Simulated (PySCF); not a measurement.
CCl4, charge -1, doublet, at the geometry of the source list (a state made from the parent by changing its charge; the spin is typed, not shown lowest) (in this run its highest filled SCF level lies above zero, so its values depend strongly on the basis, on diffuse functions most of all); PySCF with MP2/6-31G**.

Input for PySCF:
```python
from pyscf import gto, scf, mp

mol = gto.Mole()
mol.atom = '''
    Cl    1.34770000   -1.14200000   -0.09100000
    C     0.00000000    0.00000000    0.00000000
    Cl    0.62720000    1.65390000   -0.00550000
    Cl   -1.06420000   -0.23160000   -1.39380000
    Cl   -0.91080000   -0.28030000    1.49020000
'''
mol.basis = '6-31g**'
mol.charge = -1
mol.spin = 1
mol.verbose = 4
mol.build()

mf = scf.UHF(mol)
mf.kernel()

pt = mp.MP2(mf)
pt.kernel()
print('E(MP2) = %.10f' % pt.e_tot)
```

The log (banner, timings and long lists left out):

```
PySCF version 2.14.0

[INPUT] verbose = 4
[INPUT] num. atoms = 5
[INPUT] num. electrons = 75
[INPUT] charge = -1
[INPUT] spin (= nelec alpha-beta = 2S) = 1
[INPUT] symmetry False subgroup None
[INPUT] Mole.unit = angstrom
[INPUT] Symbol           X                Y                Z      unit          X                Y                Z       unit  Magmom
[INPUT]  1 Cl     1.347700000000  -1.142000000000  -0.091000000000 AA    2.546783898076  -2.158067234253  -0.171965077335 Bohr   0.0
[INPUT]  2 C      0.000000000000   0.000000000000   0.000000000000 AA    0.000000000000   0.000000000000   0.000000000000 Bohr   0.0
[INPUT]  3 Cl     0.627200000000   1.653900000000  -0.005500000000 AA    1.185236225327   3.125418037418  -0.010393493685 Bohr   0.0
[INPUT]  4 Cl    -1.064200000000  -0.231600000000  -1.393800000000 AA   -2.011046541762  -0.437660570449  -2.633900272419 Bohr   0.0
[INPUT]  5 Cl    -0.910800000000  -0.280300000000   1.490200000000 AA   -1.721162554254  -0.529690232716   2.816069870827 Bohr   0.0

nuclear repulsion = 439.730367633045
number of shells = 38
number of NR pGTOs = 231
number of NR cGTOs = 86
basis = 6-31g**
ecp = {}

******** <class 'pyscf.scf.uhf.UHF'> ********
method = UHF
initial guess = minao
damping factor = 0
level_shift factor = 0
DIIS = <class 'pyscf.scf.diis.CDIIS'>
diis_start_cycle = 1
diis_space = 8
diis_damp = 0
SCF conv_tol = 1e-09
SCF conv_tol_grad = None
SCF max_cycles = 50
direct_scf = True
direct_scf_tol = 1e-13
number electrons alpha = 38  beta = 37
Set gradient conv threshold to 3.16228e-05
init E= -1876.53578247436

cycle= 1 E= -1875.54771405655  delta_E= 0.988  |g|= 0.473  |ddm|= 4.58
cycle= 2 E= -1875.60305301287  delta_E= -0.0553  |g|= 0.398  |ddm|= 1.64
cycle= 3 E= -1875.67551978345  delta_E= -0.0725  |g|= 0.0332  |ddm|= 0.949
cycle= 4 E= -1875.67684179989  delta_E= -0.00132  |g|= 0.0125  |ddm|= 0.118
cycle= 5 E= -1875.6770790421  delta_E= -0.000237  |g|= 0.00417  |ddm|= 0.096
cycle= 6 E= -1875.67711906377  delta_E= -4e-05  |g|= 0.00222  |ddm|= 0.0345
cycle= 7 E= -1875.67713493001  delta_E= -1.59e-05  |g|= 0.000836  |ddm|= 0.0152
cycle= 8 E= -1875.67713719661  delta_E= -2.27e-06  |g|= 0.000211  |ddm|= 0.00495
cycle= 9 E= -1875.67713731304  delta_E= -1.16e-07  |g|= 5.27e-05  |ddm|= 0.00285
cycle= 10 E= -1875.6771373177  delta_E= -4.66e-09  |g|= 1.44e-05  |ddm|= 0.000556
cycle= 11 E= -1875.67713731804  delta_E= -3.42e-10  |g|= 5.05e-06  |ddm|= 0.00011
Extra cycle  E= -1875.67713731807  delta_E= -3e-11  |g|= 3.42e-06  |ddm|= 3.58e-05
converged SCF energy = -1875.67713731807  <S^2> = 0.76066902  2S+1 = 2.0106407

******** <class 'pyscf.mp.ump2.UMP2'> ********
nocc = (np.int64(38), np.int64(37)), nmo = (86, 86)
E(UMP2) = -1876.37884353923  E_corr = -0.701706221164245
E(SCS-UMP2) = -1876.34614632266  E_corr = -0.66900900459
E_corr(same-spin) = -0.199659762469724
E_corr(oppo-spin) = -0.502046458694521
E(MP2) = -1876.3788435392
```
